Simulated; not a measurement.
The input, for the program:

```yaml
crystal:
  periodic: [false, false, false]
  atoms:
    - {symbol: Si, position_ang: [0.000000, 0.000000, 0.000000]}
    - {symbol: C, position_ang: [0.000000, 0.000000, 1.972000]}
basis:
  gaussian: {orbitals: pcseg-2}
magnetization: {spin_polarized: false}
hamiltonian: {xc: hf}
accuracy: high
output: {orbitals: {seedname: orbitals}}
```

```sh
$ dft run in.yaml --threads 1 --pin off --events-out ev --progress --plain --max-ram 2393MiB
```

The program prints:

```
910 factors; integrals over basis functions are off by at most 3.7e-9 eV
mean field evaluation 1: about -8882.1294 eV, gradient 2.0e1 eV
mean field evaluation 2: about -8882.1343 eV, gradient 2.0e1 eV
mean field evaluation 4: about -8883.7580 eV, gradient 2.4e0 eV
mean field evaluation 8: about -8883.8417 eV, gradient 1.8e-1 eV
mean field evaluation 16: about -8883.8421 eV, gradient 1.7e-3 eV
mean field evaluation 32: about -8884.0220 eV, gradient 1.6e0 eV
mean field evaluation 64: about -8883.8217 eV, gradient 6.6e-1 eV
mean field -8885.78128428 eV, -326.5464391986 hartree, gradient 2.7e-8 eV, S^2 0.000000; 2 other end points of the search recorded, 0 dependent functions left out
reference -8885.78128428 eV, -326.5464391986 hartree; 10, 10 occupied and 54, 54 virtual orbitals, 910 factors
Total energy: -8885.78128428 eV, -326.5464391986 hartree
```

Ran on 1 thread of Arm Neoverse V2, shared host: 0.93 s wall, 0.1 GiB peak host memory.
